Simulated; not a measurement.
Two members of one family (Cyclo-(PH)n), computed with an electronic-structure code in the gas phase. The two geometries come from different levels. Binding counts from free atoms in the multiplicity of their measured ground term, without zero-point energy. A dash marks a value that wasn't run or was left out as unsound. The structures are stationary points that may keep the symmetry of their start.

First: cyclo-(PH)3 (singlet, charge 0, PBE0-D4/def2-TZVP geometry).

```xyz
6

P     0.3049   -1.2092   -0.3974
P    -0.2667    0.8643   -0.9464
P    -0.6480    0.1090    1.0860
H     1.6147   -0.9092    0.0649
H     0.9547    1.4842   -0.5695
H    -1.9596   -0.3391    0.7625
```

| level | HOMO (eV) | LUMO (eV) | gap (eV) | vertical IE (eV) | vertical triplet (eV) | binding per atom (eV) |
| --- | --- | --- | --- | --- | --- | --- |
| PBE-D4/def2-SVP | -6.42 | -1.48 | 4.94 | – | – | 2.78 |
| PBE-D4/def2-TZVP | -6.43 | -1.59 | 4.83 | 9.36 | 4.38 | 2.85 |
| r2SCAN-D4/def2-TZVP | -6.66 | -1.46 | 5.20 | 9.44 | 4.39 | 2.77 |
| PBE0-D4/def2-SVP | -7.51 | -0.67 | 6.84 | – | – | 2.70 |
| PBE0-D4/def2-TZVP | -7.47 | -0.76 | 6.71 | 9.50 | 4.50 | 2.78 |

Second: cyclo-(PH)4 (singlet, charge 0, r2SCAN-D4/def2-SVP geometry).

```xyz
8

P     1.294   -0.942   -0.392
P    -0.497   -0.244   -1.617
P    -1.517   -0.503    0.405
P     0.406    0.364    1.228
H     2.244   -0.004   -0.912
H    -0.224    1.155   -1.424
H    -2.287    0.705    0.373
H     0.580   -0.531    2.337
```

Q: Estimate the same table for the second.

A: 
| level | HOMO (eV) | LUMO (eV) | gap (eV) | vertical IE (eV) | vertical triplet (eV) | binding per atom (eV) |
| --- | --- | --- | --- | --- | --- | --- |
| PBE-D4/def2-SVP | -5.78 | -1.91 | 3.86 | – | – | 2.79 |
| PBE-D4/def2-TZVP | -5.80 | -2.15 | 3.64 | 8.41 | 3.44 | 2.86 |
| r2SCAN-D4/def2-TZVP | -6.01 | -1.99 | 4.01 | 8.50 | 3.55 | 2.76 |
| PBE0-D4/def2-SVP | -6.84 | -1.08 | 5.75 | – | – | 2.71 |
| PBE0-D4/def2-TZVP | -6.81 | -1.33 | 5.47 | 8.63 | 3.73 | 2.78 |

Time and hardware: 24 timed runs behind this (inputs of 6 to 8 atoms) took 0.65 to 37 s of wall time each (median 5.8 s), on 2 to 4 threads of Arm Neoverse N1 or Arm Neoverse V2. Among them: PBE-D4/def2-SVP single point (2 runs, 6 to 8 atoms), 0.65 to 1.2 s each on 2 to 4 threads; PBE-D4/def2-TZVP single point (6 runs, 6 to 8 atoms), 1.2 to 13 s each on 2 to 4 threads; PBE0-D4/def2-TZVP single point (6 runs, 6 to 8 atoms), 1.6 to 36 s each on 2 to 4 threads; r2SCAN-D4/def2-SVP relaxation (8 atoms), 24 s on 4 threads. Each time covers all that its run computed. The hosts were shared, and the program was a development build.
